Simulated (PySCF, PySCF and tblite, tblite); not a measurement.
# C5H5N: telling isomers apart by computed NMR, part 3 of 3

PySCF and tblite. Atoms count from 0. Earlier steps stand in the parts before.

## 20. Couplings, isomer D, conformer 1: B3LYP/6-31G*+pcJ-1

The job: settings as JSON, then the geometry in Å.

```
{"job": {"xc": "B3LYP", "basis": {"default": "6-31G*", "H": "pcJ-1"}, "nuclei": ["H", "F", "P", "Si", "B"], "kind": "j"}, "charge": 0, "multiplicity": 1}
C      1.982914    -0.173936     0.127763
C      0.667187     0.039875     0.053613
C     -0.403401    -0.940951    -0.153928
C     -1.554269    -0.245544    -0.153191
C     -1.176400     1.146313     0.053553
N      0.092296     1.313262     0.172128
H      2.398167    -1.162770     0.033436
H      2.662207     0.645518     0.284925
H     -0.244562    -1.994479    -0.276125
H     -2.559381    -0.601506    -0.275773
H     -1.859335     1.976888     0.107634
```

The log of the run:

```text
coarse grid: 9592 points
cycle   1  E = -248.2449741474  dE =  1.008e+00  |g| = 3.925e-01  |ddm| = 3.375e+00
cycle   2  E = -248.2180866969  dE =  2.689e-02  |g| = 5.341e-01  |ddm| = 1.014e+00
cycle   3  E = -248.2824916231  dE = -6.440e-02  |g| = 1.462e-01  |ddm| = 6.189e-01
cycle   4  E = -248.2873565519  dE = -4.865e-03  |g| = 3.436e-02  |ddm| = 1.453e-01
cycle   5  E = -248.2875612389  dE = -2.047e-04  |g| = 1.912e-02  |ddm| = 4.549e-02
cycle   6  E = -248.2876579751  dE = -9.674e-05  |g| = 5.290e-03  |ddm| = 2.156e-02
cycle   7  E = -248.2876661407  dE = -8.166e-06  |g| = 1.134e-03  |ddm| = 6.082e-03
final grid: 93896 points
cycle   8  E = -248.2408358777  dE = -2.697e-05  |g| = 4.917e-03  |ddm| = 2.249e-02
cycle   9  E = -248.2408354786  dE =  3.991e-07  |g| = 5.141e-03  |ddm| = 1.050e-02
cycle  10  E = -248.2408424599  dE = -6.981e-06  |g| = 9.182e-04  |ddm| = 5.749e-03
cycle  11  E = -248.2408426706  dE = -2.107e-07  |g| = 1.975e-04  |ddm| = 9.609e-04
cycle  12  E = -248.2408426794  dE = -8.786e-09  |g| = 7.020e-05  |ddm| = 2.035e-04
cycle  13  E = -248.2408426806  dE = -1.161e-09  |g| = 1.732e-05  |ddm| = 7.267e-05
cycle  14  E = -248.2408426806  dE = -4.587e-11  |g| = 1.211e-05  |ddm| = 2.584e-05
converged SCF energy = -248.2408426806

Indirect spin-spin couplings (Hz)
  i      j    bonds     total        FC       PSO       DSO        SD
  6 H    7 H    2     -0.658     0.178     2.830    -3.667         -
  6 H    9 H    5      0.448     0.869     0.840    -1.262         -
  6 H   10 H    5      1.321     1.887     1.062    -1.628         -
  7 H    8 H    4     -1.062    -0.441     1.137    -1.758         -
  7 H    9 H    5      1.069     1.620     0.996    -1.548         -
  7 H   10 H    5      0.852     1.265     0.860    -1.273         -
  8 H    9 H    3      5.127     5.719     0.700    -1.292         -
  9 H   10 H    3      0.345     0.586     0.694    -0.934         -
```

Run time: 7.2 s. Hardware: 1 thread of Arm Neoverse V1, shared host.

In short: HOMO -6.84 eV, LUMO -2.11 eV; dipole 1.89 D.

## 21. Averages, isomer D: properties at mPW1PW91/pcSseg-1 in chloroform

The job: settings as JSON, then the geometry in Å.

```
{"job": {"study": "conf", "smiles": "C=C1C=CC=N1", "search": {"seed": 1952, "n_embed": 45, "ff_keep": 10, "window": 2.5, "nmax": 6, "temps": [250, 298.15, 350], "t_ref": 298.15, "order": 0.001}, "level": {"nmr": {"xc": "mPW1PW91", "basis": "pcSseg-1", "solvent": "chloroform"}, "sp": {"xc": "B3LYP", "basis": "def2-TZVP", "solvent": "chloroform"}, "j": {"xc": "B3LYP", "basis": {"default": "6-31G*", "H": "pcJ-1"}, "nuclei": ["H", "F", "P", "Si", "B"]}}, "kind": "conf"}, "charge": 0, "multiplicity": 1}
C      1.982914    -0.173936     0.127763
C      0.667187     0.039875     0.053613
C     -0.403401    -0.940951    -0.153928
C     -1.554269    -0.245544    -0.153191
C     -1.176400     1.146313     0.053553
N      0.092296     1.313262     0.172128
H      2.398167    -1.162770     0.033436
H      2.662207     0.645518     0.284925
H     -0.244562    -1.994479    -0.276125
H     -2.559381    -0.601506    -0.275773
H     -1.859335     1.976888     0.107634
```

The log of the run:

```text
conformer  sym    E(xTB)   E(DFT)   G(298.15 K)  weight  dipole/D
    1     Cs      0.000    0.000    0.000   1.0000    2.453

mean shielding (ppm) by class
class atoms           250 K   298.15 K      350 K
  0 C  0             45.684     45.684     45.684
  1 C  1             17.882     17.882     17.882
  2 C  2             40.384     40.384     40.384
  3 C  3             50.346     50.346     50.346
  4 C  4             13.047     13.047     13.047
  5 N  5            -76.942    -76.942    -76.942
  6 H  6             25.078     25.078     25.078
  7 H  7             24.812     24.812     24.812
  8 H  8             24.253     24.253     24.253
  9 H  9             24.811     24.811     24.811
 10 H  10            23.416     23.416     23.416
```

It took 25 s on 1 thread of Arm Neoverse V1, shared host. This counts the runs that the step sums up.

The search (ETKDG and KDG, MMFF94s, GFN2-xTB) embedded 45 structures, kept 1 distinct ones after the force field and 1 after xTB; 1 was carried on (window 2.5 kcal/mol at the search's own energies). Energies: B3LYP/def2-TZVP in chloroform with D3(BJ).

Conformer by conformer (298 K):

| no. | group | mirror pair | ΔE xTB | ΔE DFT | ΔG | weight (%) | μ (D) | A, B, C (GHz) |
| --- | --- | --- | --- | --- | --- | --- | --- | --- |
| 1 | Cs | no | 0.00 | 0.00 | 0.00 | 100.0 | 2.45 | 8.70, 4.03, 2.76 |

Energies in kcal/mol. ΔG holds xTB vibrations and rotation, symmetry numbers and mirror pairs.

Shifts against references run at the same level (13C TMS 186.7, 1H TMS 31.75 ppm of shielding), by class of atoms, at 298 K:

| atoms | environment | average |
| --- | --- | --- |
| C4 | C=N carbon | 173.7 |
| C1 | fully substituted alkene carbon | 168.8 |
| C2 | alkene CH | 146.3 |
| C0 | terminal =CH2 carbon | 141.0 |
| C3 | alkene CH | 136.4 |
| H10 | hydrogen on a C=N carbon | 8.33 |
| H8 | hydrogen on an alkene CH | 7.49 |
| H9 | hydrogen on an alkene CH | 6.94 |
| H7 | hydrogen on a terminal =CH2 carbon | 6.93 |
| H6 | hydrogen on a terminal =CH2 carbon | 6.67 |
| N5 | imine nitrogen | -76.9 (σ) |

Couplings (Hz, B3LYP/6-31G*+pcJ-1; one pair named for each class), from conformers that hold 100 % of the weight:

| pair | bonds | average |
| --- | --- | --- |
| H6–H7 | 2 | -0.7 |
| H8–H9 | 3 | 5.1 |
| H7–H8 | 4 | -1.1 |

Effective distances for nuclear Overhauser effects, ⟨r⁻⁶⟩^(−1/6) over all pairs of two classes (Å): H6···H7 1.84; H8···H9 2.70; H9···H10 2.70; H6···H8 2.79; H7···H8 3.97.

## 22. Shieldings, isomer A, conformer 1: OLYP/pcSseg-1 in acetone

The job: settings as JSON, then the geometry in Å.

```
{"job": {"xc": "OLYP", "basis": "pcSseg-1", "solvent": "acetone", "kind": "nmr", "pop": false}, "charge": 0, "multiplicity": 1}
C      0.002567     1.181737     0.117649
C     -1.190670     0.482531     0.029083
C     -1.134199    -0.896168    -0.111480
N     -0.002199    -1.576307    -0.163852
C      1.132110    -0.903554    -0.077256
C      1.193339     0.474860     0.063870
H      0.004359     2.257047     0.226812
H     -2.140671     0.993149     0.068326
H     -2.037317    -1.488338    -0.185783
H      2.033084    -1.501767    -0.123346
H      2.145021     0.979481     0.130015
```

The log of the run:

```text
coarse grid: 9592 points
cycle   1  E = -248.1073663402  dE =  8.416e-01  |g| = 3.961e-01  |ddm| = 3.235e+00
cycle   2  E = -248.0795670235  dE =  2.780e-02  |g| = 5.254e-01  |ddm| = 1.106e+00
cycle   3  E = -248.1503875823  dE = -7.082e-02  |g| = 9.514e-02  |ddm| = 6.446e-01
cycle   4  E = -248.1522174954  dE = -1.830e-03  |g| = 3.381e-02  |ddm| = 8.009e-02
cycle   5  E = -248.1524575869  dE = -2.401e-04  |g| = 7.324e-03  |ddm| = 3.037e-02
cycle   6  E = -248.1524611755  dE = -3.589e-06  |g| = 5.995e-03  |ddm| = 1.168e-02
cycle   7  E = -248.1524711571  dE = -9.982e-06  |g| = 2.349e-04  |ddm| = 5.539e-03
final grid: 93896 points
cycle   8  E = -248.1734531848  dE = -7.299e-05  |g| = 6.925e-03  |ddm| = 5.251e-02
cycle   9  E = -248.1734473739  dE =  5.811e-06  |g| = 8.480e-03  |ddm| = 1.777e-02
cycle  10  E = -248.1734668957  dE = -1.952e-05  |g| = 4.926e-04  |ddm| = 8.993e-03
cycle  11  E = -248.1734669045  dE = -8.841e-09  |g| = 4.317e-04  |ddm| = 7.609e-04
cycle  12  E = -248.1734669489  dE = -4.436e-08  |g| = 7.624e-05  |ddm| = 4.394e-04
cycle  13  E = -248.1734669502  dE = -1.309e-09  |g| = 2.678e-05  |ddm| = 7.551e-05
cycle  14  E = -248.1734669504  dE = -1.794e-10  |g| = 4.513e-06  |ddm| = 2.317e-05
converged SCF energy = -248.1734669504

GIAO shielding tensors (ppm)
atom      isotropic    diamagn.    paramagn.     s11        s22        s33       span
  0 C       47.466     250.257    -202.791    -62.131     26.465    178.065    240.197
  1 C       59.287     253.968    -194.680    -49.011     52.980    173.894    222.905
  2 C       35.267     250.056    -214.788    -67.354     31.141    142.015    209.369
  3 N      -65.050     331.601    -396.651   -340.739   -151.276    296.866    637.605
  4 C       35.272     250.052    -214.780    -67.343     31.139    142.021    209.364
  5 C       59.299     253.965    -194.667    -48.990     52.982    173.904    222.895
  6 H       23.659      30.951      -7.292     20.788     23.310     26.880      6.091
  7 H       24.170      31.319      -7.148     21.825     23.325     27.361      5.535
  8 H       22.858      29.803      -6.946     19.037     22.799     26.737      7.699
  9 H       22.858      29.803      -6.945     19.037     22.800     26.737      7.700
 10 H       24.171      31.318      -7.147     21.826     23.326     27.361      5.536
```

Run time: 7 s. Hardware: 1 thread of Arm Neoverse V1, shared host.

In short: HOMO -5.82 eV, LUMO -1.46 eV; dipole 2.86 D.

## 23. Single-point energy, isomer A, conformer 1: M06-2X/pcseg-1 in acetone

Changed since step 22:

```diff
@@ -1,2 +1,2 @@
-{"job": {"xc": "OLYP", "basis": "pcSseg-1", "solvent": "acetone", "kind": "nmr", "pop": false}, "charge": 0, "multiplicity": 1}
+{"job": {"xc": "M06-2X", "basis": "pcseg-1", "solvent": "acetone", "kind": "sp"}, "charge": 0, "multiplicity": 1}
 C      0.002567     1.181737     0.117649
```

The log of the run:

```text
coarse grid: 43384 points
cycle   1  E = -248.1140053027  dE =  1.388e+00  |g| = 2.438e-01  |ddm| = 3.535e+00
cycle   2  E = -248.1261196199  dE = -1.211e-02  |g| = 1.843e-01  |ddm| = 4.556e-01
cycle   3  E = -248.1326813509  dE = -6.562e-03  |g| = 5.091e-02  |ddm| = 1.794e-01
cycle   4  E = -248.1332454202  dE = -5.641e-04  |g| = 1.493e-02  |ddm| = 5.209e-02
cycle   5  E = -248.1332935224  dE = -4.810e-05  |g| = 5.173e-03  |ddm| = 1.882e-02
cycle   6  E = -248.1333008900  dE = -7.368e-06  |g| = 8.049e-04  |ddm| = 5.817e-03
final grid: 93896 points
cycle   7  E = -248.1333645538  dE = -1.873e-06  |g| = 1.097e-03  |ddm| = 6.407e-03
cycle   8  E = -248.1333645453  dE =  8.518e-09  |g| = 1.249e-03  |ddm| = 2.151e-03
cycle   9  E = -248.1333648861  dE = -3.408e-07  |g| = 1.323e-04  |ddm| = 1.064e-03
cycle  10  E = -248.1333648906  dE = -4.477e-09  |g| = 6.722e-05  |ddm| = 1.755e-04
cycle  11  E = -248.1333648920  dE = -1.440e-09  |g| = 1.667e-05  |ddm| = 9.310e-05
cycle  12  E = -248.1333648921  dE = -7.458e-11  |g| = 4.339e-06  |ddm| = 1.740e-05
converged SCF energy = -248.1333648921
```

It took 6.2 s on 1 thread of Arm Neoverse V1, shared host.

Key values: HOMO -8.84 eV, LUMO 0.07 eV; dipole 3.03 D.

## 24. Averages, isomer A: properties at OLYP/pcSseg-1 in acetone

The job: settings as JSON, then the geometry in Å.

```
{"job": {"study": "conf", "smiles": "c1ccncc1", "search": {"seed": 1952, "n_embed": 45, "ff_keep": 10, "window": 2.5, "nmax": 6, "temps": [250, 298.15, 350], "t_ref": 298.15, "order": 0.001}, "level": {"nmr": {"xc": "OLYP", "basis": "pcSseg-1", "solvent": "acetone"}, "sp": {"xc": "M06-2X", "basis": "pcseg-1", "solvent": "acetone"}, "change": "OLYP/pcSseg-1; solvent acetone; energies M06-2X/pcseg-1"}, "kind": "conf"}, "charge": 0, "multiplicity": 1}
C      0.002567     1.181737     0.117649
C     -1.190670     0.482531     0.029083
C     -1.134199    -0.896168    -0.111480
N     -0.002199    -1.576307    -0.163852
C      1.132110    -0.903554    -0.077256
C      1.193339     0.474860     0.063870
H      0.004359     2.257047     0.226812
H     -2.140671     0.993149     0.068326
H     -2.037317    -1.488338    -0.185783
H      2.033084    -1.501767    -0.123346
H      2.145021     0.979481     0.130015
```

The log of the run:

```text
conformer  sym    E(xTB)   E(DFT)   G(298.15 K)  weight  dipole/D
    1     C2v     0.000    0.000    0.000   1.0000    3.033

mean shielding (ppm) by class
class atoms           250 K   298.15 K      350 K
  0 C  0             47.466     47.466     47.466
  1 C  1,5           59.293     59.293     59.293
  2 C  2,4            35.27      35.27      35.27
  3 N  3             -65.05     -65.05     -65.05
  4 H  6             23.659     23.659     23.659
  5 H  7,10          24.171     24.171     24.171
  6 H  8,9           22.858     22.858     22.858
```

Run time: 13 s. Hardware: 1 thread of Arm Neoverse V1, shared host. This counts the runs that the step sums up.

Against the first level, at 298 K (shieldings, ppm; largest changes first):

| atoms | mPW1PW91/pcSseg-1 in chloroform | OLYP/pcSseg-1 in acetone | change |
| --- | --- | --- | --- |
| N3 | -82.0 | -65.0 | +16.9 |
| C2, C4 | 30.1 | 35.3 | +5.2 |
| C0 | 42.5 | 47.5 | +5.0 |
| C1, C5 | 56.3 | 59.3 | +2.9 |
| H6 | 23.57 | 23.66 | +0.09 |
| H8, H9 | 22.77 | 22.86 | +0.09 |
| H7, H10 | 24.09 | 24.17 | +0.08 |

Weights: from B3LYP/def2-TZVP in chloroform energies 1: 100 %; from M06-2X/pcseg-1 in acetone energies 1: 100 % (with a dispersion term where the level has one and the same thermal terms, so they don't follow from the SCF energies alone). Times: 26 s and 13 s.

## 25. Which isomer fits the signals?

The job: settings as JSON, then the geometry in Å.

```
{"job": {"study": "set", "relation": "constitutional isomers", "members": [{"smiles": "[cH:1]1[cH:2][cH:3][n:4][cH:5][cH:6]1"}, {"smiles": "[CH2:1]=[C:2]1[CH:3]=[CH:4][N:5]=[CH:6]1"}, {"smiles": "[NH:1]=[C:2]1[CH:3]=[CH:4][CH:5]=[CH:6]1"}, {"smiles": "[CH2:1]=[C:2]1[CH:3]=[CH:4][CH:5]=[N:6]1"}], "charge": 0, "search": {"seed": 1952, "n_embed": 45, "ff_keep": 10, "window": 2.5, "nmax": 6, "temps": [250, 298.15, 350], "t_ref": 298.15, "order": 0.001}, "level": {"nmr": {"xc": "mPW1PW91", "basis": "pcSseg-1", "solvent": "chloroform"}, "sp": {"xc": "B3LYP", "basis": "def2-TZVP", "solvent": "chloroform"}, "j": {"xc": "B3LYP", "basis": {"default": "6-31G*", "H": "pcJ-1"}, "nuclei": ["H", "F", "P", "Si", "B"]}}, "dp4": {"C": [2.0, 10], "H": [0.15, 10]}, "second_levels": [{"nmr": {"xc": "OLYP", "basis": "pcSseg-1", "solvent": "acetone"}, "wide": true, "sp": {"xc": "M06-2X", "basis": "pcseg-1", "solvent": "acetone"}, "change": "OLYP/pcSseg-1; solvent acetone; energies M06-2X/pcseg-1"}], "kind": "set"}, "charge": 0, "multiplicity": 1}
C      0.002567     1.181737     0.117649
C     -1.190670     0.482531     0.029083
C     -1.134199    -0.896168    -0.111480
N     -0.002199    -1.576307    -0.163852
C      1.132110    -0.903554    -0.077256
C      1.193339     0.474860     0.063870
H      0.004359     2.257047     0.226812
H     -2.140671     0.993149     0.068326
H     -2.037317    -1.488338    -0.185783
H      2.033084    -1.501767    -0.123346
H      2.145021     0.979481     0.130015
```

The log of the run:

```text
isomer  G rel   conformers  SMILES
A     0.000      1   c1ccncc1
B    30.385      1   C=C1C=CN=C1
C    30.856      1   N=C1C=CC=C1
D    26.294      1   C=C1C=CC=N1

signals of isomer A at the second level: probabilities [0.99899, 0.0, 0.0, 0.00101]
```

The 4 candidates (constitutional isomers), with energies and dipoles from their ensembles above, at 298 K; shieldings at mPW1PW91/pcSseg-1 in chloroform:

| isomer | SMILES | conformers | ΔE | ΔG | μ rms (D) |
| --- | --- | --- | --- | --- | --- |
| A | c1ccncc1 | 1 | 0.00 | 0.00 | 2.81 |
| B | C=C1C=CN=C1 | 1 | 32.36 | 30.39 | 3.84 |
| C | N=C1C=CC=C1 | 1 | 32.46 | 30.86 | 2.61 |
| D | C=C1C=CC=N1 | 1 | 28.10 | 26.29 | 2.45 |

Energies in kcal/mol.

The signals of isomer A, computed at a second level (OLYP/pcSseg-1 in acetone), stand in for a spectrum. The test takes 5 C values. Each candidate's shieldings are matched to them as sorted lists by a straight-line fit, or by a shift alone where signals are few or close (slope 1; a small slope inflates the errors), and the errors are weighed by Student-t tails (C: width 2.0 ppm).

| candidate | C slope | C mean error | C largest | P(C) | P(all) |
| --- | --- | --- | --- | --- | --- |
| A | 1.09 | 0.3 | 0.7 | 99.9 | 99.9 |
| B | 1.15 | 6.5 | 10.9 | 0.0 | 0.0 |
| C | 1.68 | 5.9 | 11.3 | 0.0 | 0.0 |
| D | 1.36 | 2.4 | 4.9 | 0.1 | 0.1 |

Errors in ppm, probabilities in per cent.

## 26. Summary of results

This closing draws on all 3 parts.

```
                                                       quantity                                                  value
                                           conformers, isomer A  1; the first in weight is no. 1 (C2v), 100 % at 298 K
                              root-mean-square dipole, isomer A                                                 2.81 D
averaged 13C shifts, isomer A (mPW1PW91/pcSseg-1 in chloroform)                                156.7, 144.2, 130.4 ppm
 averaged 1H shifts, isomer A (mPW1PW91/pcSseg-1 in chloroform)                                   8.98, 8.18, 7.66 ppm
                                           conformers, isomer B   1; the first in weight is no. 1 (Cs), 100 % at 298 K
                              root-mean-square dipole, isomer B                                                 3.84 D
averaged 13C shifts, isomer B (mPW1PW91/pcSseg-1 in chloroform)                  165.4, 156.7, 156.5, 144.0, 122.9 ppm
 averaged 1H shifts, isomer B (mPW1PW91/pcSseg-1 in chloroform)                       7.93, 7.59, 7.07, 6.93, 6.50 ppm
                                           conformers, isomer C   1; the first in weight is no. 1 (Cs), 100 % at 298 K
                              root-mean-square dipole, isomer C                                                 2.61 D
averaged 13C shifts, isomer C (mPW1PW91/pcSseg-1 in chloroform)                  189.2, 151.3, 150.3, 135.5, 124.2 ppm
 averaged 1H shifts, isomer C (mPW1PW91/pcSseg-1 in chloroform)                      12.44, 7.18, 7.13, 6.33, 5.59 ppm
                                           conformers, isomer D   1; the first in weight is no. 1 (Cs), 100 % at 298 K
                              root-mean-square dipole, isomer D                                                 2.45 D
averaged 13C shifts, isomer D (mPW1PW91/pcSseg-1 in chloroform)                  173.7, 168.8, 146.3, 141.0, 136.4 ppm
 averaged 1H shifts, isomer D (mPW1PW91/pcSseg-1 in chloroform)                       8.33, 7.49, 6.94, 6.93, 6.67 ppm
                                          lowest in free energy                                               isomer A
                        signals of A (OLYP/pcSseg-1 in acetone)                                      best fit A, 100 %
```

In words: The search found one conformer for isomer A in the window, so the averages are its own values. The search found one conformer for isomer B in the window, so the averages are its own values. The search found one conformer for isomer C in the window, so the averages are its own values. Protons on O, N, S or Se exchange and bind to solvent, so their values hold for the lone molecule only. The search found one conformer for isomer D in the window, so the averages are its own values. Between mPW1PW91/pcSseg-1 in chloroform and OLYP/pcSseg-1 in acetone, N3 of isomer A changes most, by 16.9 ppm of raw shielding. The test names the right isomer, A, with 100 %. The stand-in spectrum is computed, so it shares geometries and errors with the candidates; a measured one would test harder.
